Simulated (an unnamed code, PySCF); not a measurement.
Pulling on the N1–N2 bond in N2 (multiplicity 1 held). Energies count from the point at 1.091 Å.


Restricted levels (R-, RO-) in cc, def2 and unpolarised 6-31G sets keep to the state of the molecule at rest. U- levels take the lowest unrestricted solution at each point, which mixes spins at long bonds. Active spaces are followed from rest. Left out are points that failed, MP2 points that dive below the minimum, coupled-cluster points behind a jump of the amplitudes or a sharp parting from full CI or MRCI, small-basis points behind a change of solution, and semi-empirical points at long bonds. Curves can end on different states.

Correlated levels freeze the cores. Rows in 6-31G* carry no dispersion term and start afresh at each structure (6-31G* with six Cartesian d functions).

Run with the unnamed code (Gaussian basis) for Hartree–Fock, density functionals and correlated methods; PySCF for 6-31G* rows.

Energies in kcal/mol.

| R (Å) | U-HF/6-31G* | R-HF/cc-pVTZ | U-HF/cc-pVTZ | U-SCS-MP2/cc-pVTZ | R-CCSDT/cc-pVTZ | FIC-MRCISD+Q on CASSCF(10,8)/cc-pVTZ |
|---|---|---|---|---|---|---|
| 0.873 | 155.9 | 132.4 | 132.4 | 160.4 | 158.7 | 159.4 |
| 0.982 | 26.0 | 18.4 | 18.4 | 34.0 | 32.6 | 33.0 |
| 1.091 | 0.0 | 0.0 | 0.0 | 0.0 | 0.0 | 0.0 |
| 1.200 | 21.7 | 28.2 | 24.6 | 41.6 | 12.0 | 11.4 |
| 1.309 | 48.6 | 77.4 | 52.5 | 98.3 | 43.2 | 41.4 |
| 1.473 | 84.1 | 162.7 | 88.4 | 154.0 | 98.4 | 94.4 |
| 1.636 | 108.6 | 245.1 | 113.5 | 194.4 | 147.1 | 140.7 |
| 1.909 | 117.7 | 361.2 | 123.8 | 227.1 | 183.8 | 189.5 |
| 2.182 | 113.6 | 449.6 | 120.4 | 231.3 | 150.4 | 208.0 |
| 2.509 | 110.0 | 526.5 | 117.0 | 230.9 | 121.9 | 213.6 |
| 2.945 | 108.5 | 595.0 | 115.4 | 230.5 | 109.8 | 215.1 |
| 3.491 | 108.2 | 647.9 | 115.0 | 230.5 | 106.0 | 215.6 |
| 4.364 | left out | 693.9 | 115.0 | 230.6 | 104.4 | 215.8 |

Doubts at one or more of the structures used: a spin-contaminated determinant (U-HF/6-31G*, U-HF/cc-pVTZ, U-SCS-MP2/cc-pVTZ); a restricted determinant that unrestricted orbitals would lower (R-HF/cc-pVTZ, R-CCSDT/cc-pVTZ); other coupled-cluster roots lie near (R-CCSDT/cc-pVTZ); T1 above 0.05 (R-CCSDT/cc-pVTZ).

The unnamed code is a program for electronic structure.
